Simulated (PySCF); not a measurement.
Gas-phase reaction: Al(CH₃)₂OH + C₄H₁₀ (isobutane) → AlH + C₂H₄O (ethylene oxide) + 4 CH₃

Energies from PySCF, thermal terms from the rigid-rotor harmonic-oscillator model, ideal gas at 1 bar. † marks an energy on the PBE0/def2-TZVP geometry and frequencies; other levels use their own. MP2 and CCSD(T) freeze the core. Open shells (unrestricted): CH₃ (multiplicity 2); the rest are closed-shell singlets. Methyl groups turn as free rotors in Al(CH₃)₂OH. Al(CH₃)₂OH: computed as isolated molecules; such fragments, hydroxides, amides, oligomers or adducts are transient or little studied in the gas. MP2 isn't extrapolated to the basis-set limit; its ΔH°(298 K) is 1304.3 kJ in def2-SVP and 1329.3 kJ in def2-TZVPP. CCSD(T) isn't extrapolated to the basis-set limit. The harmonic model lacks anharmonicity and excited electronic states, which grow with temperature; levels with a mode under 35 cm⁻¹ are left out. Internal rotation in C₄H₁₀ (isobutane) is treated as a harmonic vibration of one conformer, which makes the entropy rough.

```tsv
level	ΔE electronic, kJ	ΔH°(298 K), kJ	ΔS°(298 K), J/K	ΔG°(1400 K), kJ
CCSD(T)/def2-SVP†	1310	1241	570	442
HF/def2-TZVP†	1033	963	570	165
M06-2X/def2-TZVP†	1357	1288	570	490
MP2/def2-SVP†	1374	1304	570	506
PBE0/def2-TZVP	1321	1251	570	453
ωB97M-V/def2-TZVP†	1357	1288	570	489
```
ΔH° is lowest at HF/def2-TZVP† and highest at MP2/def2-SVP†. No reference value is set beside these.
